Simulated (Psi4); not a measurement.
# wB97X-V/def2-SVP run of C4H6S (2,3-dihydrothiophene)

Aim: the vertical singlet–triplet gap of C4H6S (2,3-dihydrothiophene) at wB97X-V/def2-SVP, from 2 runs. 

The results are computed with Psi4 1.11.

## (1) The molecule

The species is C4H6S (11 atoms), meant as a singlet with charge 0. As SMILES, `C1=CSCC1`. The coordinates come from a PBE0-D4/def2-TZVP relaxation. This is one conformer, not always the lowest.

Bond lengths: C1–C2 1.329 Å, C2–S3 1.749 Å, S3–C4 1.823 Å, C1–C5 1.500 Å, C4–C5 1.528 Å, C1–H6 1.083 Å, C2–H7 1.082 Å, C4–H8 1.089 Å, C4–H9 1.092 Å, C5–H10 1.099 Å, C5–H11 1.093 Å. Some angles: C1–C2–S3 115.0°, C2–C1–C5 114.2°, C2–S3–C4 90.3°, S3–C4–C5 106.7°, C1–C5–C4 106.3°, C1–C2–H7 126.2°, S3–C2–H7 118.7°, C2–C1–H6 123.2°, C5–C1–H6 122.4°, S3–C4–H8 109.2°.

## (2) A single-point energy at wB97X-V/def2-SVP

c4h6s.xyz

```xyz
11
C4H6S
C      0.280500     1.058200    -0.374100
C      1.266700     0.759000     0.465700
S      1.220700    -0.865500     1.112000
C     -0.478300    -1.076400     0.485100
C     -0.649000    -0.083500    -0.663200
H      0.197200     2.015800    -0.873100
H      2.082600     1.409500     0.751800
H     -0.623300    -2.113100     0.183800
H     -1.164400    -0.846900     1.303500
H     -0.374400    -0.543900    -1.622300
H     -1.692700     0.229900    -0.748800
```

run_ase.py

```python
import numpy as np
from ase.calculators.psi4 import Psi4
from ase.io import read

atoms = read('c4h6s.xyz')
calc = Psi4(atoms=atoms, method='wb97x-v', basis='def2-SVP', memory='1600MB', num_threads=1, charge=0, multiplicity=1, label='psi4-calc')
calc.psi4.set_options({'puream': True, 'e_convergence': 1e-09, 'd_convergence': 1e-08, 'scf_type': 'pk', 'dft_radial_points': 99, 'dft_spherical_points': 590})
atoms.calc = calc

print(f'energy: {atoms.get_potential_energy():.6f} eV')
```

The run is started by

```
$ python run_ase.py
```

psi4-calc.dat:

```text
[...]
  Running in c1 symmetry.
[...]
  Nuclear repulsion =  218.161995706554393
[...]
  Multiplicity = 1
[...]
  Nalpha       = 23
  Nbeta        = 23
[...]
    Number of basis functions: 104
[...]
   @RKS iter   1:  -553.71424643344278   -1.05218e-01   4.85306e-03 DIIS/ADIIS
[...]
   @RKS iter  13:  -553.86374581483312   -9.43601e-12   5.64824e-09 DIIS
[...]
    Orbital Energies [Eh]
    ---------------------
    Doubly Occupied:
       1A    -88.833459     2A    -10.311339     3A    -10.304405
       4A    -10.294219     5A    -10.282543     6A     -8.034527
       7A     -5.996667     8A     -5.992313     9A     -5.985436
      10A     -0.991596    11A     -0.855858    12A     -0.850139
      13A     -0.706154    14A     -0.658247    15A     -0.611663
      16A     -0.587148    17A     -0.498265    18A     -0.489020
      19A     -0.479550    20A     -0.462046    21A     -0.425572
      22A     -0.408191    23A     -0.294464
[...]
  @RKS Final Energy:  -553.86374581483312
   => Energetics <=
    Nuclear Repulsion Energy =            218.1619957065543929
    One-Electron Energy =               -1191.3686090059698017
    Two-Electron Energy =                 454.8512814297494629
    DFT Exchange-Correlation Energy =     -35.6878251841781235
    Empirical Dispersion Energy =           0.0000000000000000
    VV10 Nonlocal Energy =                  0.1794112390108919
    Total Energy =                       -553.8637458148331234
[...]
 Multipole Moments:
 ------------------------------------------------------------------------------------
     Multipole            Electronic (a.u.)      Nuclear  (a.u.)        Total (a.u.)
 ------------------------------------------------------------------------------------
 L = 1.  Multiply by 2.5417464519 to convert [e a0] to [Debye]
 Dipole X            :          3.7631562           -4.2351028           -0.4719466
 Dipole Y            :         -1.2042321            1.4087494            0.2045173
 Dipole Z            :          2.7717288           -3.1138911           -0.3421623
 Magnitude           :                                                    0.6177669
[...]
```

On the terminal:

```text
energy: -15071.400192 eV
```

Run time: 2.3 min. Hardware: 1 thread of AMD EPYC 9R45 (Zen 5), shared host; peak memory 0.82 GiB.

## (3) The triplet, same level

input.in

```
memory 1.6 GB

molecule mol {
  0 3
  C      0.280500     1.058200    -0.374100
  C      1.266700     0.759000     0.465700
  S      1.220700    -0.865500     1.112000
  C     -0.478300    -1.076400     0.485100
  C     -0.649000    -0.083500    -0.663200
  H      0.197200     2.015800    -0.873100
  H      2.082600     1.409500     0.751800
  H     -0.623300    -2.113100     0.183800
  H     -1.164400    -0.846900     1.303500
  H     -0.374400    -0.543900    -1.622300
  H     -1.692700     0.229900    -0.748800
  symmetry c1
}

set basis def2-SVP
set reference uks
set puream true
set e_convergence 1e-09
set d_convergence 1e-08
set scf_type pk
set dft_radial_points 99
set dft_spherical_points 590
set maxiter 200

energy('wb97x-v')
```

The run is started by

```
$ psi4 -i input.in -o input.out -n 1
```

input.out:

```text
[...]
  Running in c1 symmetry.
[...]
  Nuclear repulsion =  218.161995706554393
[...]
  Multiplicity = 3
[...]
  Nalpha       = 24
  Nbeta        = 22
[...]
    Number of basis functions: 104
[...]
   @UKS iter   1:  -553.46068913616261    1.48339e-01   6.19362e-03 DIIS/ADIIS
[...]
   @UKS iter  17:  -553.72208322760150   -2.02363e-11   9.24355e-09 DIIS
[...]
   @S^2 Observed:                2.007494798E+00
[...]
    Orbital Energies [Eh]
    ---------------------
    Alpha Occupied:
       1A    -88.867606     2A    -10.319458     3A    -10.294283
       4A    -10.272506     5A    -10.267264     6A     -8.066020
       7A     -6.026682     8A     -6.022564     9A     -6.021864
      10A     -1.001908    11A     -0.865372    12A     -0.860000
      13A     -0.714055    14A     -0.659676    15A     -0.611973
      16A     -0.596080    17A     -0.501547    18A     -0.495359
      19A     -0.485897    20A     -0.463722    21A     -0.449318
      22A     -0.431376    23A     -0.339909    24A     -0.167947
    Alpha Virtual:
      25A      0.121898    26A      0.149464    27A      0.180562
[...]
  @UKS Final Energy:  -553.72208322760150
   => Energetics <=
    Nuclear Repulsion Energy =            218.1619957065543929
    One-Electron Energy =               -1190.9601762270776817
    Two-Electron Energy =                 454.5990878934076136
    DFT Exchange-Correlation Energy =     -35.7023758612648905
    Empirical Dispersion Energy =           0.0000000000000000
    VV10 Nonlocal Energy =                  0.1793852607789763
    Total Energy =                       -553.7220832276015017
[...]
 Multipole Moments:
 ------------------------------------------------------------------------------------
     Multipole            Electronic (a.u.)      Nuclear  (a.u.)        Total (a.u.)
 ------------------------------------------------------------------------------------
 L = 1.  Multiply by 2.5417464519 to convert [e a0] to [Debye]
 Dipole X            :          3.7309433           -4.2351028           -0.5041595
 Dipole Y            :         -1.6221342            1.4087494           -0.2133848
 Dipole Z            :          2.9456706           -3.1138911           -0.1682205
 Magnitude           :                                                    0.5727198
[...]
```

Wall time 3.2 min (1 thread of AMD EPYC 9R45 (Zen 5), shared host); peak memory 0.82 GiB.

## (4) Results

At wB97X-V/def2-SVP:

| quantity | value |
| --- | --- |
| singlet: total energy | -553.86375 Eh |
| singlet: dipole moment | 1.57 D |
| singlet: HOMO energy | -8.01 eV |
| singlet: LUMO energy | 2.70 eV |
| singlet: HOMO–LUMO gap | 10.71 eV |
| triplet: total energy | -553.72208 Eh |
| triplet: dipole moment | 1.46 D |
| triplet: HOMO energy (highest over α and β) | -4.57 eV |
| triplet: LUMO energy (lowest over α and β) | -1.17 eV |
| triplet: ⟨S²⟩ | 2.007 |
| vertical energy of the triplet above the singlet | 3.855 eV |

What this shows: At this shape the triplet lies 3.85 eV (89 kcal/mol) above the singlet.
